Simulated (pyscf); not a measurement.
Optimised with ωB97X-D3(BJ)/def2-SVP in PySCF.

SMILES: CC(C)CO[Si](O)(O)O
```xyz
21

C      1.4407     0.3621     0.0180
C      0.1885    -0.0970     0.7648
C      0.4933    -0.4523     2.2209
C     -0.4613    -1.2921     0.0668
O     -0.7962    -1.0175    -1.2841
Si    -2.2196    -0.3331    -1.7469
O     -2.1788    -0.2555    -3.3948
O     -3.5638    -1.1920    -1.3150
O     -2.3521     1.1274    -0.9859
H      1.8738     1.2604     0.4862
H      1.2053     0.5992    -1.0299
H      2.2124    -0.4276     0.0227
H     -0.5486     0.7236     0.7443
H      0.9344     0.4060     2.7517
H     -0.4172    -0.7520     2.7654
H      1.2134    -1.2868     2.2825
H     -1.3617    -1.6107     0.6252
H      0.2393    -2.1461     0.0620
H     -1.3019    -0.1644    -3.7815
H     -3.7795    -1.9397    -1.8815
H     -3.2435     1.4867    -0.9305
```

### Question
How much does it cost (ΔH, 298 K, ωB97M-D3(BJ)/def2-TZVP) to split `[CH3][CH]([CH3])[CH2][O][Si]([OH])([OH])[OH]` at its C–O bond into •H₂C–CH(CH₃)–CH₃ + •O–Si(OH)(OH)–OH?

### Answer
C–O to •H₂C–CH(CH₃)–CH₃ + •O–Si(OH)(OH)–OH: 408.6 kJ/mol. The 7 functionals that were run give +372.5 (r²SCAN) to +419.2 kJ/mol (M06-2X). H₃C–CH(CH₃)–CH₂–O–Si(OH)(OH)–OH lies 22.3 kJ/mol over its isomer H₃C–C(CH₃)(CH₃)–O–Si(OH)(OH)–OH (electronic energy, ωB97M-D3(BJ)/def2-TZVP). •H₂C–CH(CH₃)–CH₃ lies 25.2 kJ/mol over its isomer H₃C–C•(CH₃)–CH₃ (electronic energy, ωB97M-D3(BJ)/def2-TZVP). Other isomers of •O–Si(OH)(OH)–OH were not searched in full and may lie lower.
